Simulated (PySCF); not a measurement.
Isomers of C5H10, mass 70.078 u with the commonest isotopes. The calculation used PySCF 2.14.0, PBE0-D3(BJ)/def2-SVP geometry optimisation, gas phase. One conformer each, none proved a minimum here; rigid rotors.

Problem. Order these by radius of gyration √(Σ m r²/M), largest first.
A. `[CH2:1]=[CH:2][CH:3]([CH3:4])[CH3:5]` with C1–C2–C3–C4 -118° (3-methyl-1-butene)
B. `[CH2:1]1[CH2:2][CH2:3][CH2:4][CH2:5]1` with C5–C1–C2–C3 -34°, C1–C2–C3–C4 13°, C2–C3–C4–C5 13°, C3–C4–C5–C1 -34° (cyclopentane)
C. `C[C@@H]1C[C@@H]1C`
D. `[CH3:1][CH2:2][CH:3]1[CH2:4][CH2:5]1` with C1–C2–C3–C4 -82°

Solution. A (1.675 Å), D (1.655 Å), C (1.548 Å), B (1.435 Å).

Problem. Order these by rotational constant B, smallest first.
A. `[CH2:1]=[C:2]([CH3:3])[CH2:4][CH3:5]` with C1–C2–C4–C5 -113°
B. `[CH3:1][CH2:2][CH:3]1[CH2:4][CH2:5]1` with C1–C2–C3–C4 -82°
C. `[CH2:1]=[CH:2][CH:3]([CH3:4])[CH3:5]` with C1–C2–C3–C4 -118°
D. `C[C@@H]1C[C@@H]1C`
E. `[CH2:1]1[CH2:2][CH2:3][CH2:4][CH2:5]1` with C5–C1–C2–C3 -34°, C1–C2–C3–C4 13°, C2–C3–C4–C5 13°, C3–C4–C5–C1 -34°

Solution. B (3124 MHz), C (3550 MHz), A (3754 MHz), D (4443 MHz), E (6520 MHz).

Problem. Order these by dipole moment, smallest first.
A. `[CH2:1]=[CH:2][CH:3]([CH3:4])[CH3:5]` with C1–C2–C3–C4 -118°
B. `[CH3:1][CH2:2][CH:3]1[CH2:4][CH2:5]1` with C1–C2–C3–C4 -82°
C. `[CH2:1]=[C:2]([CH3:3])[CH2:4][CH3:5]` with C1–C2–C4–C5 -113°

Solution. B (0.11 D), A (0.34 D), C (0.57 D).

```csv
SMILES,point group,Ia (u·Å²),Ib (u·Å²),Ic (u·Å²),κ,μa (D),μb (D),μc (D)
CCC1CC1,C1,42.51,161.78,179.62,-0.93,0.09,0.04,0.05
C=CC(C)C,Cs,67.01,142.35,184.06,-0.66,0.34,0.00,0.03
C=C(C)CC,C1,69.82,134.62,177.15,-0.59,0.39,0.41,0.11
C[C@@H]1C[C@@H]1C,Cs,70.79,113.76,151.28,-0.42,0.00,0.11,0.06
C1CCCC1,C2,77.37,77.51,133.82,0.99,0.01,0.00,0.00
```

Run times: 5 timed runs behind this (PBE0-D3(BJ)/def2-SVP geometry optimisation; inputs of 15 atoms) needed 13 to 47 s of wall time each (median 22 s), on one thread of various AMD EPYC, Arm Neoverse and Intel Xeon processors (where recorded). Some hosts were shared with other jobs.
